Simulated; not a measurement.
Ideal-gas functions of CH₄BO, SMILES `[BH]OC` radical at 800 K and 1 bar, from a frequency run at PBE0-D4/def2-TZVP.

Molar mass 42.85 g/mol, point group Cs (symmetry number 1), electronic degeneracy 2, moments of inertia 9.316, 44.127, 50.258 u Å². Harmonic wavenumbers (cm⁻¹, unscaled): 135, 366, 565, 950, 994, 1173, 1179, 1390, 1486, 1490, 1503, 2522, 3049, 3137, 3147.

Use S(trans) = R[1.5 ln M + 2.5 ln T − 1.1517]; rotational temperatures θ = 24.2544 K / I; S(rot) = R[ln(√π/σ · √(T³/θAθBθC)) + 1.5]; for each mode x = 1.438777 ν̃/T, S = R[x/(eˣ − 1) − ln(1 − e⁻ˣ)] and H = RT x/(eˣ − 1); 1 cm⁻¹ = 0.0119627 kJ/mol; R = 8.31446 J/(mol·K).

By hand: the entropy, in J/(mol·K).

Translation 176.2. Rotation: θ = 2.6035, 0.5496, 0.4826 K, giving 102.1. Vibration, mode by mode: 20.10, 11.94, 8.53, 4.80, 4.51, 3.50, 3.47, 2.57, 2.24, 2.23, 2.19, 0.50, 0.22, 0.20, 0.19, in all 67.2. Electronic 5.8. Sum 351.3 J/(mol·K).

By hand: H − E and G − E in kJ/mol, counted from the electronic energy.

Zero-point energy ½ × 23086 × 0.0119627 = 138.1; thermal vibration 29.3; translation, rotation and pV give 4 RT = 26.6. H − E = 194.0 kJ/mol, and G − E = 194.0 − 800 × 351.3/1000 = -87.0 kJ/mol.

Vibration gives 19 % of the entropy, 20.1 J/(mol·K) of it from the mode under 150 cm⁻¹: soft modes count most, and the harmonic formula is weakest for them.

Wall times of runs on this molecule (7 atoms): PBE0-D4/def2-TZVP relaxation, 16 s; PBE0-D4/def2-TZVP vibrational analysis, 48 s. They ran on 2 threads (processor not recorded). The program was a development build.
